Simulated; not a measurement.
Breaking the H1–H2 bond in H2 (multiplicity 1 held). Energies count from the point at 0.744 Å.


Restricted levels (R-, RO-) in cc, def2 and unpolarised 6-31G sets keep to the state of the molecule at rest. With two correlated electrons CCSD equals full CI.

Codes used: unnamed code (Gaussian orbitals).

**Question.** One of these levels gives 150.94 kcal/mol for the energy at R = 2.976 Å. Which one is it?
(A) R-CCSD/cc-pVTZ
(B) R-HF/cc-pVTZ
(C) R-wB97X-V/cc-pVTZ
(D) R-r2SCAN/cc-pVTZ

**Answer.** D, R-r2SCAN/cc-pVTZ. The others give 188.03 (R-HF/cc-pVTZ), 171.54 (R-wB97X-V/cc-pVTZ), 107.63 (R-CCSD/cc-pVTZ)

Doubts at one or more of the structures used: a restricted determinant that unrestricted orbitals would lower (R-HF/cc-pVTZ, R-r2SCAN/cc-pVTZ, R-wB97X-V/cc-pVTZ, R-CCSD/cc-pVTZ); other coupled-cluster roots lie near (R-CCSD/cc-pVTZ); T1 above 0.05 (R-CCSD/cc-pVTZ).

The program is a quantum-chemistry and plane-wave code.
